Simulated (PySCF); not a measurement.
Field gradients from PBE0/pcSseg-1 densities (PySCF, non-relativistic) at PBE0-D3(BJ)/def2-SVP geometries, isolated species, one conformer each; χzz is the principal value of largest magnitude, with Q(14N) = 0.02044 b, Q(11B) = 0.04059 b. A larger basis could move these couplings by a tenth or more.

These 14N couplings (χzz in MHz, η) are listed in rising order: (-5.164, 0.53); (-4.705, 0.25); (-4.472, 0.10); (-3.051, 0.12); (-2.543, 0.48); (2.304, 0.51). Assign them to: the nitrile nitrogen of `C/C=C/C#N`; the silicon-bound nitrogen of `N[SiH2][C@H]([SiH3])[SiH2]Cl`; N2 (nitrogen bonded to 2 B and 2 H) in `[BH2-:1]1[NH2+:2][BH2-:3][NH+:4]1[CH:5]1[CH2:6][CH2:7][CH2:8]1`; the C=N nitrogen of `[H]/N=[CH]/[GeH3]`; the ring nitrogen of `CCCN1BC=CC=C1Cl`; the pyrrole-type nitrogen of `c1cc[nH]c1`.

-5.164 MHz, η 0.53: the C=N nitrogen of `[H]/N=[CH]/[GeH3]`; -4.705 MHz, η 0.25: the silicon-bound nitrogen of `N[SiH2][C@H]([SiH3])[SiH2]Cl`; -4.472 MHz, η 0.10: the nitrile nitrogen of `C/C=C/C#N`; -3.051 MHz, η 0.12: the pyrrole-type nitrogen of `c1cc[nH]c1`; -2.543 MHz, η 0.48: N2 (nitrogen bonded to 2 B and 2 H) in `[BH2-:1]1[NH2+:2][BH2-:3][NH+:4]1[CH:5]1[CH2:6][CH2:7][CH2:8]1`; 2.304 MHz, η 0.51: the ring nitrogen of `CCCN1BC=CC=C1Cl`.

Question: Rank these 11B sites by the size of the quadrupole coupling, smallest first.
A. B3 (four-coordinate boron) in `[GeH3:1][O:2][BH-:3]1[NH2+:4][BH2-:5][NH2+:6]1`
B. The three-coordinate boron of `CSBBr`
C. The four-coordinate boron of `C#C[BH2-][PH3+]`
D. The three-coordinate boron of `C=CBP`
E. The four-coordinate boron of `[BH2-]1[NH2+][BH2-][NH+]1C1CCC1`

Answer: A (1.667 MHz), E (1.871 MHz), C (2.065 MHz), B (3.295 MHz), D (4.905 MHz).

All sites together:

```tsv
nucleus	site	Vzz (au)	η	χzz (MHz)
14N	the nitrile nitrogen of C/C=C/C#N	-0.931	0.10	-4.472
14N	the silicon-bound nitrogen of N[SiH2][C@H]([SiH3])[SiH2]Cl	-0.980	0.25	-4.705
14N	N2 (nitrogen bonded to 2 B and 2 H) in [BH2-:1]1[NH2+:2][BH2-:3][NH+:4]1[CH:5]1[CH2:6][CH2:7][CH2:8]1	-0.529	0.48	-2.543
14N	the C=N nitrogen of [H]/N=[CH]/[GeH3]	-1.075	0.53	-5.164
14N	the ring nitrogen of CCCN1BC=CC=C1Cl	0.480	0.51	2.304
14N	the pyrrole-type nitrogen of c1cc[nH]c1	-0.635	0.12	-3.051
11B	the three-coordinate boron of C=CBP	0.514	0.20	4.905
11B	the four-coordinate boron of C#C[BH2-][PH3+]	0.216	0.26	2.065
11B	the three-coordinate boron of CSBBr	0.345	0.79	3.295
11B	the four-coordinate boron of [BH2-]1[NH2+][BH2-][NH+]1C1CCC1	-0.196	0.64	-1.871
11B	B3 (four-coordinate boron) in [GeH3:1][O:2][BH-:3]1[NH2+:4][BH2-:5][NH2+:6]1	-0.175	0.31	-1.667
```

Cost: 10 timed runs behind this (PBE0/pcSseg-1 NMR shielding; inputs of 8 to 22 atoms) needed 4.8 to 56 s of wall time each (median 8.8 s), on one thread of Arm Neoverse V1 or Intel Xeon Platinum 8375C (where recorded). Some hosts were shared with other jobs, which can slow a run.
